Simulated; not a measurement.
The input, for the program:

```yaml
crystal:
  periodic: [false, false, false]
  atoms:
    - {symbol: Si, position_ang: [0.000497, 0.005763, 0.598978]}
    - {symbol: F, position_ang: [-0.000336, -0.010379, -1.011596]}
    - {symbol: H, position_ang: [0.047628, 1.370325, 1.173710]}
    - {symbol: H, position_ang: [-0.055149, -1.335278, 1.203512]}
basis:
  gaussian: {orbitals: 6-31G, point_charges: [{charge: -0.50, position_ang: [4.763, -0.796, -0.814]}]}
magnetization: {spin_polarized: false, initial_magnetization: 1}
correlation: {method: fic_mrcisd_q, electrons: all, active_space: {window: {electrons: 5, orbitals: 4}}}
scf: {lower_state_search: full}
```

```sh
$ dft run in.yaml --threads 1 --pin off --events-out ev --progress --plain --max-ram 2393MiB
```

(1) Roughly how long does this take on 1 thread of Arm Neoverse N1, shared host, and how much host memory?

```
279 factors; integrals over basis functions are off by at most 2.0e-4 eV
mean field evaluation 1: about -10595.3531 eV, gradient 2.3e1 eV
mean field evaluation 2: about -10595.3560 eV, gradient 2.3e1 eV
mean field evaluation 4: about -10596.5936 eV, gradient 1.3e0 eV
mean field evaluation 8: about -10596.6042 eV, gradient 2.5e-3 eV
mean field evaluation 16: about -10519.3487 eV, gradient 1.0e2 eV
mean field evaluation 32: about -10596.6042 eV, gradient 1.7e-6 eV
mean field evaluation 64: about -10588.3898 eV, gradient 4.9e1 eV
mean field -10596.60417560 eV, -389.4180208169 hartree, gradient 2.7e-6 eV, S^2 0.750000; 5 other end points of the search recorded, 0 dependent functions left out
reference -10596.60417560 eV, -389.4180208169 hartree; 13, 12 occupied and 13, 14 virtual orbitals, 279 factors
state -10597.13160365 eV, -389.4374034404 hartree
contracted CI cycle   1: correlation 0.00000000 eV, 0.0000000000 hartree, residual 2.28e1 eV
contracted CI cycle   2: correlation -4.20085665 eV, -0.1543786346 hartree, residual 3.63e0 eV
contracted CI cycle   3: correlation -4.39787951 eV, -0.1616190911 hartree, residual 1.30e0 eV
contracted CI cycle   4: correlation -4.42001120 eV, -0.1624324156 hartree, residual 3.41e-1 eV
contracted CI cycle   5: correlation -4.42183414 eV, -0.1624994075 hartree, residual 1.22e-1 eV
contracted CI cycle   6: correlation -4.42202346 eV, -0.1625063649 hartree, residual 4.29e-2 eV
contracted CI cycle   7: correlation -4.42204950 eV, -0.1625073219 hartree, residual 1.48e-2 eV
contracted CI cycle   8: correlation -4.42205214 eV, -0.1625074187 hartree, residual 5.33e-3 eV
contracted CI cycle   9: correlation -4.42205253 eV, -0.1625074333 hartree, residual 2.17e-3 eV
state -10597.13160365 eV, -389.4374034404 hartree; corrected -10601.79623104 eV, -389.6088253351 hartree
Total energy: -10601.79623104 eV, -389.6088253351 hartree
```

## Answers

(1) 1.1 s wall and 0.17 GiB.
